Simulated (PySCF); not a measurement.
sulfur dioxide (O₂S), SMILES S(=O)=O. Atoms are numbered in the order given.

```xyz
3

O      0.0000    -1.2308    -0.3637
S      0.0000     0.0000     0.3637
O      0.0000     1.2308    -0.3637
```

Geometry optimised at ωB97X-D3(BJ)/def2-TZVP.

Method: HF/def2-TZVPD (PySCF).

Mulliken values depend strongly on the basis, most of all with diffuse functions as here. ESP charges are fitted to the potential on shells at 1.4 to 2.0 van der Waals radii. Atomic charges (e):

| atom | Mulliken | meta-Löwdin | IAO | ESP fit |
|---|---|---|---|---|
| O1 | -0.47 | -0.76 | … | -0.32 |
| S2 | 0.94 | 1.53 | … | 0.64 |
| O3 | -0.47 | -0.76 | … | -0.32 |

Task: Complete the blanks. (The exact figures need the calculation; the answer reports its results.)

Result: 
- O1, IAO: -0.85
- S2, IAO: 1.69
- O3, IAO: -0.85
